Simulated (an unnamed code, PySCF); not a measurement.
Wanted: the gas-phase enthalpy of formation of C=CC#N at 298 K. Reaction (SMILES): C=CC#N + 2 C (CH4) -> C#N (CHN) [formonitrile] + C=C (C2H4) + CC (C2H6) [ethane]; bond separation energy.

Each molecule is optimised on its own at B3LYP-D3(BJ)/def2-TZVP (unnamed code). Cores are frozen in the correlated levels unless marked. UHF or UKS for open shells. No spin-orbit coupling. No relativistic terms. CBS marks a two-point X^-3 extrapolation of the correlation energy; Hartree-Fock from the larger set. The bracket is a focal-point correction in the basis named. Unstable Hartree-Fock reference: C=CC#N. Thermal terms are rigid-rotor harmonic-oscillator values from B3LYP-D3(BJ) frequencies (PySCF) at 298.15 K and 1 atm. 1 Eh = 627.5095 kcal/mol. PBE is always shown; the other two functionals were drawn at random. The atomisation route leaves out scalar relativity and anharmonic zero-point terms, the atoms' spin-orbit terms, and in the frozen-core level the core correlation. Atomic data: G2/97 table in ASE.

Tabulated enthalpies of formation of the partners: C#N (CHN) 30.9 kcal/mol, ATcT 1.112; C (CH4) -17.8 kcal/mol, ATcT 1.112; C=C (C2H4) 12.6 kcal/mol, ATcT 1.112; CC (C2H6) -20.0 kcal/mol, ATcT 1.112. G2/97 and CRC values are older and not checked against later work.

```json
[
 {"level": "PBE/def2-TZVPD (unnamed code)", "computed ΔH of the reaction (kcal/mol)": "17.2", "ΔHf by atomisation and measured atoms (kcal/mol)": "17.0"},
 {"level": "B3LYP-D3(BJ)/def2-TZVPD (unnamed code + dftd3)", "computed ΔH of the reaction (kcal/mol)": "16.4", "ΔHf by atomisation and measured atoms (kcal/mol)": "41.7"},
 {"level": "PBE0-D4/def2-TZVPD (unnamed code + dftd4)", "computed ΔH of the reaction (kcal/mol)": "16.4", "ΔHf by atomisation and measured atoms (kcal/mol)": "39.0"},
 {"level": "RI-MP2/CBS(cc-pVTZ,cc-pVQZ)+[CCSD(T)-MP2]/cc-pVTZ (unnamed code)", "computed ΔH of the reaction (kcal/mol)": "13.9", "ΔHf by atomisation and measured atoms (kcal/mol)": "47.9"}
]
```

Question: Derive ΔHf from the reaction at each level, and compare how far the levels part by the two routes.

Answer: 
The partners sum to 59.1 kcal/mol (products minus other reactants), so ΔHf = (59.1 - ΔH):
- PBE/def2-TZVPD: 41.9; errors -1.3 by the reaction, -26.2 by atomisation
- B3LYP-D3(BJ)/def2-TZVPD: 42.7; errors -0.5 by the reaction, -1.5 by atomisation
- PBE0-D4/def2-TZVPD: 42.7; errors -0.5 by the reaction, -4.2 by atomisation
- RI-MP2/CBS(cc-pVTZ,cc-pVQZ)+[CCSD(T)-MP2]/cc-pVTZ: 45.2; errors +2.0 by the reaction, +4.7 by atomisation
All levels span 3.3 kcal/mol by the reaction and 30.9 by atomisation; without PBE they span 2.5 and 8.9. The errors are against the measured 43.2 kcal/mol (G2/97 table). This older value may itself be off by as much as the errors by the reaction, so those don't show which level is best.
